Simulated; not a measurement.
Candidate structures and what became of them. C2H, drawn as [C]#C. Multiplicity 2 throughout.

Atoms are numbered as in this geometry, which each start damages in one way:

```xyz
3

C      1.1446     0.0760     0.0237
C     -0.0457     0.0139     0.0004
H     -1.0989    -0.0900    -0.0241
```
Charge 0, spin multiplicity 2.

Level of theory: frozen-core CCSD(T)/def2-TZVP, unrestricted as run.

```json
[
 {"": "A", "start": "every atom displaced at random, sigma 0.40 A", "first stationary point": "minimum", "final structure": "same bonds", "point group": "C∞v", "ΔE (kcal/mol)": "0.0"},
 {"": "B", "start": "bond C1-C2 stretched by 0.5 A", "first stationary point": "minimum", "final structure": "same bonds", "point group": "C∞v", "ΔE (kcal/mol)": "0.0"},
 {"": "C", "start": "every atom displaced at random, sigma 0.10 A", "first stationary point": "minimum", "final structure": "same bonds", "point group": "C∞v", "ΔE (kcal/mol)": "0.0"},
 {"": "D", "start": "all coordinates scaled by 0.88", "first stationary point": "minimum", "final structure": "same bonds", "point group": "C∞v", "ΔE (kcal/mol)": "0.0"},
 {"": "E", "start": "every atom displaced at random, sigma 0.20 A", "first stationary point": "minimum", "final structure": "same bonds", "point group": "C∞v", "ΔE (kcal/mol)": "0.0"},
 {"": "F", "start": "bond C2-H3 stretched by 1.4 A", "first stationary point": "minimum", "final structure": "same bonds", "point group": "C∞v", "ΔE (kcal/mol)": "0.0"}
]
```

ΔE is the electronic energy of the final structure above the lowest one found. Bonds are judged by distance (1.2 times the sum of covalent radii, 1.32 for bridging hydrogen, 1.5 where pieces are held stiffly; atoms across a flat four-ring of two O, N, S or halogen bridges, and doubly bridged s-block atoms, are not joined). An optimiser finds the nearest stationary point, so a lower structure may exist.
<S²> of the reference determinant is 1.15 against 0.75 for a pure state, so the energy is that of a mixture of spin states. The T1 diagnostic is 0.065, a warning sign for a single-reference method.
